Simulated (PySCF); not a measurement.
C2H5O, charge -1, singlet, at the geometry of the source list (in this run its highest filled SCF level lies above zero, so its values depend strongly on the basis, on diffuse functions most of all); PW91/def2-SVP in PySCF.

The PySCF input:
```python
from pyscf import gto, scf, dft

mol = gto.M(
    atom='''
C     1.12145800   -0.48206800    0.00000000
C    -0.04672300    0.47777600    0.00000000
O    -1.23680600   -0.30935500    0.00000000
H    -1.99334600    0.29984000    0.00000000
H    -0.00416600    1.12582200    0.88693300
H    -0.00416600    1.12582200   -0.88693300
H     1.08187600   -1.11892000    0.88588100
H     1.08187600   -1.11892000   -0.88588100
''',
    basis='def2-svp',
    charge=-1,
    verbose=5,
)

mf = dft.RKS(mol)
mf.xc = 'pw91,pw91'
mf.kernel()
mf.analyze()
```

Output, abridged:

```
PySCF version 2.14.0

[INPUT] verbose = 5
[INPUT] max_memory = 4000
[INPUT] num. atoms = 8
[INPUT] num. electrons = 26
[INPUT] charge = -1
[INPUT] spin (= nelec alpha-beta = 2S) = 0
[INPUT] symmetry False subgroup None
[INPUT] Mole.unit = angstrom
[INPUT] Symbol           X                Y                Z      unit          X                Y                Z       unit  Magmom
[...]
[INPUT] ---------------- BASIS SET ----------------
[INPUT] l, kappa, [nprim/nctr], expnt,             c_1 c_2 ...
[INPUT] O
[...]
                                340.87010191      -0.03989003923
                                77.363135167      -0.17853911985
                                21.47964494       -0.46427684959
                                6.6589433124      -0.44309745172
[...]
                                3.863550544       0.23094120765
                                1.0480920883      0.51375311064
[...]
[INPUT] C
[...]
                                186.29004992      0.040638409211
                                42.251176346      0.18025593888
                                11.676557932      0.46315121755
                                3.5930506482      0.44087173314
[...]
                                2.0103545142      0.21117025112
                                0.54771004707     0.51328172114
[...]
[INPUT] H
[...]
                                1.9622572         0.13796524
                                0.44453796        0.47831935
[...]
nuclear repulsion = 75.0340590324387
number of shells = 33
number of NR pGTOs = 107
number of NR cGTOs = 67
basis = def2-svp
ecp = {}

******** <class 'pyscf.dft.rks.RKS'> ********
method = RKS
initial guess = minao
damping factor = 0
level_shift factor = 0
DIIS = <class 'pyscf.scf.diis.CDIIS'>
diis_start_cycle = 1
diis_space = 8
diis_damp = 0
SCF conv_tol = 1e-09
SCF conv_tol_grad = None
SCF max_cycles = 50
direct_scf = True
direct_scf_tol = 1e-13
XC library pyscf.dft.libxc version 7.1.2
    S. Lehtola, C. Steigemann, M. J. T. Oliveira, and M. A. L. Marques,  SoftwareX 7, 1–5 (2018)
XC functionals = pw91,pw91
    J. P. Perdew. In P. Ziesche and H. Eschrig, editors, Proceedings of the 75. WE-Heraeus-Seminar and 21st Annual International Symposium on Electronic Structure of Solids, 11. Berlin, 1991. Akademie Verlag.
    J. P. Perdew, J. A. Chevary, S. H. Vosko, K. A. Jackson, M. R. Pederson, D. J. Singh, and C. Fiolhais,  Phys. Rev. B 46, 6671 (1992)
[...]
converged SCF energy = -154.16301054537
Total Energy =                        -154.163010545369957
[...]
0 C 3dz^2       -0.02307   0.03446
0 C 3dxz         0.00000   0.00000
0 C 3dx2-y2     -0.00028  -0.05899
1 C 1s           0.00128   0.00043
1 C 2s          -0.00857  -0.00674
1 C 3s           0.00955   0.01427
1 C 2px          0.01095   0.01282
1 C 2py          0.01134   0.00082
1 C 2pz         -0.00000  -0.00000
1 C 3px         -0.00625   0.02506
1 C 3py         -0.02295  -0.00952
1 C 3pz          0.00000  -0.00000
1 C 3dxy        -0.33110  -0.11925
1 C 3dyz        -0.00000  -0.00000
1 C 3dz^2        0.21306   0.01533
1 C 3dxz        -0.00000  -0.00000
1 C 3dx2-y2     -0.00864  -0.08393
2 O 1s           0.00031  -0.00128
2 O 2s           0.01260  -0.01433
2 O 3s           0.19205  -0.08182
2 O 2px          0.00640   0.02177
2 O 2py          0.01774  -0.01259
2 O 2pz         -0.00000  -0.00000
2 O 3px          0.10195   0.15410
2 O 3py          0.05366  -0.06398
2 O 3pz         -0.00000   0.00000
2 O 3dxy         0.31611   0.78663
2 O 3dyz        -0.00000   0.00000
2 O 3dz^2       -0.57657   0.32076
2 O 3dxz        -0.00000  -0.00000
2 O 3dx2-y2      0.56059  -0.06871
3 H 1s          -0.00705   0.04025
3 H 2s           0.06379  -0.15484
3 H 2px         -0.02453   0.33529
3 H 2py          0.17064  -0.26280
3 H 2pz         -0.00000  -0.00000
4 H 1s          -0.00288  -0.00140
4 H 2s           0.01169  -0.00422
4 H 2px          0.02783  -0.01307
4 H 2py          0.04207  -0.02316
4 H 2pz          0.00511   0.00777
5 H 1s          -0.00288  -0.00140
5 H 2s           0.01169  -0.00422
5 H 2px          0.02783  -0.01307
5 H 2py          0.04207  -0.02316
5 H 2pz         -0.00511  -0.00777
6 H 1s           0.00226  -0.00070
6 H 2s           0.00007   0.00040
6 H 2px         -0.01627  -0.00572
6 H 2py          0.03202  -0.00890
6 H 2pz         -0.01729   0.01406
7 H 1s           0.00226  -0.00070
7 H 2s           0.00007   0.00040
7 H 2px         -0.01627  -0.00572
7 H 2py          0.03202  -0.00890
7 H 2pz          0.01729  -0.01406
 ** Mulliken pop on meta-lowdin orthogonal AOs  **
 ** Mulliken pop  **
 ** Mulliken atomic charges  **
charge of    0C =     -0.70071
charge of    1C =      0.00868
charge of    2O =     -0.55427
charge of    3H =      0.17109
charge of    4H =      0.02621
charge of    5H =      0.02621
charge of    6H =      0.01140
charge of    7H =      0.01140

WARN: System has nonzero charge -1; the dipole moment is origin-dependent.
Location of origin: [0. 0. 0.]

Dipole moment(X, Y, Z, Debye): -3.29692,  2.03272, -0.00000
```
